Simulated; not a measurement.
## IrOs3: from a trial structure to a relaxed crystal

Level of theory: DFT PBE, scalar-relativistic, plane waves, PAW. Cutoff 420 eV, Γ-centred k mesh, Gaussian smearing, no spin polarisation in the final step.

The start puts IrOs3 on the BiF3 (D0_3) structure type (Fm-3m, No. 225), with Ir in place of Bi, Os in place of F, at a guessed volume.

```
CELL_PARAMETERS angstrom
0.00000 3.12356 3.12356
3.12356 0.00000 3.12356
3.12356 3.12356 0.00000
ATOMIC_POSITIONS crystal
Os 0.50000 0.50000 0.50000
Os 0.25000 0.25000 0.25000
Os 0.75000 0.75000 0.75000
Ir 0.00000 0.00000 0.00000
```

Steps on the 6×6×6 mesh (4 atoms). 5 of 5 steps are shown, and the free energy counts from the last. Trial steps that were taken back and renewals of the plane-wave basis can be among the rows.

```csv
step,ΔF (meV/atom),V (Å³/atom),P (GPa)
1,11.4,15.24,-8.71
2,79.1,13.84,27.74
3,0.0,14.88,-1.17
4,-0.2,14.83,-0.01
5,0.0,14.83,0.02
```

A final relaxation ran on a 14×14×14 mesh. The relaxed crystal, Fm-3m (No. 225):

Space group Fm-3m (No. 225). a = 6.191 Å, b = 6.191 Å, c = 6.191 Å, α = 90.00°, β = 90.00°, γ = 90.00°
```csv
atom,site,symmetry,x,y,z
Os,4b,m-3m,0.5000,0.0000,0.0000
Os,8c,-43m,0.2500,0.7500,0.7500
Ir,4a,m-3m,0.0000,0.0000,0.0000
```

```yaml
Volume_per_atom: 14.83 Å³
Density: 21.35 g/cm³
Energy_over_the_elements: 0.83 eV/atom
Gap_on_the_14×14×14_mesh: 0 eV (a metal)
```

The zero of energy is the elements' standard structures at the same level; no fitted shifts are applied.

The final run used a 14×14×14 mesh on its 4-atom cell and 0.10 eV smearing. The k mesh leaves about 4 meV/atom of noise in metals. Spin–orbit coupling is left out.

Symmetry constrained the relaxation, so the result can be a saddle point.

Cost: 3 runs of about 1.7 core-minutes in all, on Arm Neoverse N1 (shared hosts).